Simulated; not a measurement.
**Structure relaxation of ZrZn**

All numbers below come from DFT r2SCAN, scalar-relativistic, plane waves, PAW. Cutoff 500 eV, Γ-centred k mesh, Gaussian smearing, no spin polarisation in the final step.

ZrZn was placed on the hexagonal BN structure type (P6_3/mmc, No. 194), with Zr in place of B, Zn in place of N, at a guessed volume.

```yaml
crystal:
  lattice:
    - [2.85683, 0.00000, 0.00000]
    - [-1.42842, 2.47409, 0.00000]
    - [0.00000, 0.00000, 7.59984]
  atoms:
    - { symbol: Zr, position: [0.33333, 0.66667, 0.25000] }
    - { symbol: Zr, position: [0.66667, 0.33333, 0.75000] }
    - { symbol: Zn, position: [0.33333, 0.66667, 0.75000] }
    - { symbol: Zn, position: [0.66667, 0.33333, 0.25000] }
```

Cell and atoms relax at zero pressure; the relaxation can't lower the symmetry of the start. After a coarse first stage the cell is made exact in the group found at 0.06 Å.

The zero of energy is the elements' standard structures at the same level; no fitted shifts are applied.

Q: Describe the relaxed structure.

A: It keeps P6_3/mmc (No. 194), but not the shape of the type it started on. Conventional cell: a = 4.624 Å, c = 5.396 Å. Around Zr lie 5 Zn at 2.67–2.70 Å; Zn is coordinated by 5 Zr at 2.67–2.70 Å.

```
Zr Zn
1.0
     4.62352    0.00000    0.00000
    -2.31176    4.00408    0.00000
     0.00000    0.00000    5.39567
Zr Zn
2 2
Direct
  0.33333 0.66667 0.25000
  0.66667 0.33333 0.75000
  0.33333 0.66667 0.75000
  0.66667 0.33333 0.25000
```

Q: What are its volume, energy, density and gap?

A: The volume per atom is 24.97 Å³ and the density is 5.21 g/cm³. The energy over the elements is 0.73 eV/atom and the gap on the 12×12×10 mesh is 0 eV (a metal).

The final run used a 12×12×10 mesh on its 4-atom cell and 0.10 eV smearing. The k mesh leaves about 4 meV/atom of noise in metals. A structure relaxed within its symmetry needn't be a true minimum.

Cost: 4 runs of about 3.2 core-minutes in all, on AMD EPYC 9B14 (Zen 4) (shared hosts).